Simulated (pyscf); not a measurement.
Single points on ωB97X-D3(BJ)/def2-SVP structures (PySCF, gas phase). MP2 and CC: frozen core, UHF for open shells. ΔMP2 is the change of the MP2 total energy from the triple- to the quadruple-zeta basis.

SMILES: [Hf]([CH3])(=[O])[OH]
```xyz
8

C     -1.3628    -2.4639    -0.6609
Hf     0.3558    -1.1028    -0.1861
O      1.6194    -1.4773    -1.3546
O     -0.2348     0.7534    -0.3486
H     -1.0818    -3.5319    -0.6090
H     -1.6912    -2.2867    -1.7007
H     -2.2460    -2.3093    -0.0138
H     -0.0638     1.5125    -0.9119
```
Charge 0, spin multiplicity 1.

Question: What is the homolytic dissociation enthalpy (298 K, CCSD(T)/def2-TZVPP + ΔMP2(QZVPP)) of the C–Hf bond of H₃C–Hf(=O)–OH, to CH₃• + [O=Hf–OH]•?

Answer: C–Hf to CH₃• + [O=Hf–OH]•: 272.5 kJ/mol. The radicals are drawn with the spin at the cut bond; how far it spreads was not checked. Other isomers of [O=Hf–OH]• were not searched in full and may lie lower. The CCSD(T) − MP2 part came from the unnamed code, without density fitting, on the same reference. The frozen core leaves the outer d or s,p core shells of the metals and heavy elements correlated in the MP2 and CC values, and def2-TZVPP describes them poorly, which can shift differences by a few kcal/mol. Open-shell species with a d-block atom are single-reference here; other states, and whether the spin sits on metal or ligand, were not checked. Elements past Kr carry the def2 core potentials, without spin-orbit coupling.
